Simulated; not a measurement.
Candidates: antifluorite K2S, GeSe (Pnma, No. 62), rock-salt PbS, Cu2ZnSnS4 (I-4, No. 82), GeS (Pnma, No. 62). Level: PBE (PAW).

Spin–orbit coupling is left out, also for the solids with elements from indium on (rock-salt PbS, Cu2ZnSnS4); its size isn't shown.

The solid named is at each level's own relaxed cell; a reference phase can be a single point on another level's cell. The program's density-functional and Hartree–Fock values are scalar-relativistic unless marked +SOC, with PAW data made under PBE.

Q: Which of them have a computed formation enthalpy between -0.81 and -0.37 eV/atom?

A: rock-salt PbS, Cu2ZnSnS4 (I-4, No. 82). The values: antifluorite K2S -1.077 eV/atom; GeSe (Pnma, No. 62) -0.227 eV/atom; rock-salt PbS -0.548 eV/atom; Cu2ZnSnS4 (I-4, No. 82) -0.471 eV/atom; GeS (Pnma, No. 62) -0.269 eV/atom.
